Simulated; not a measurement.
The input, for the program:

```yaml
crystal:
  periodic: [false, false, false]
  atoms:
    - {symbol: C, position_ang: [0.000000, 0.000000, 0.000000]}
    - {symbol: S, position_ang: [0.000000, 0.000000, 1.653700]}
basis:
  gaussian: {orbitals: aug-cc-pVDZ}
total_charge: 1
magnetization: {spin_polarized: true, initial_magnetization: 3}
correlation: {method: mp2, electrons: valence}
output: {forces: true}
```

```sh
$ dft run in.yaml --threads 1 --pin off --events-out ev --progress --plain --max-ram 2393MiB
```

Log:

```
522 factors; integrals over basis functions are off by at most 7.9e-4 eV
mean field evaluation 1: about -11831.4845 eV, gradient 8.5e0 eV
mean field evaluation 2: about -11831.4982 eV, gradient 8.5e0 eV
mean field evaluation 4: about -11832.6087 eV, gradient 2.6e0 eV
mean field evaluation 8: about -11832.8437 eV, gradient 3.0e-1 eV
mean field evaluation 16: about -11832.8512 eV, gradient 2.2e-6 eV
mean field evaluation 32: about -11832.7480 eV, gradient 2.9e0 eV
mean field evaluation 64: about -11833.7416 eV, gradient 2.6e-2 eV
mean field evaluation 96: about -11832.2824 eV, gradient 4.7e-3 eV
mean field evaluation 128: about -11821.5594 eV, gradient 2.4e1 eV
mean field evaluation 160: about -11832.2806 eV, gradient 2.6e-1 eV
mean field evaluation 192: about -11832.9519 eV, gradient 1.6e0 eV
mean field -11833.74159869 eV, -434.8819825538 hartree, gradient 6.6e-6 eV, S^2 4.097952; 12 other end points of the search recorded, 0 dependent functions left out
6 core orbitals not correlated: weight in the atoms' cores, before any rotation towards them, 1.000 or more for the frozen orbitals, at most 0.000 for the correlated occupied ones
reference -11833.74159869 eV, -434.8819825538 hartree; 6, 3 occupied and 38, 41 virtual orbitals, 522 factors
second order -4.12747672 eV of doubles, -0.00000000 eV of singles
the calculation of the forces begins
Total energy: -11837.86907541 eV, -435.0336645256 hartree
Atom 0 at     0.000000     0.000000     0.000000 Å, force    -0.000000     0.000000    -0.366352 eV/Å
Atom 1 at     0.000000     0.000000     1.653700 Å, force     0.000000    -0.000000     0.366352 eV/Å
Dipole moment:     0.000000     0.000000    -0.323653 e Å
```

Forces (eV/Å):
```
C    0.000  0.000 -0.366
S    0.000  0.000  0.366
```

Ran on 1 thread of Arm Neoverse V1, shared host: 2.9 s wall, 0.08 GiB peak host memory.
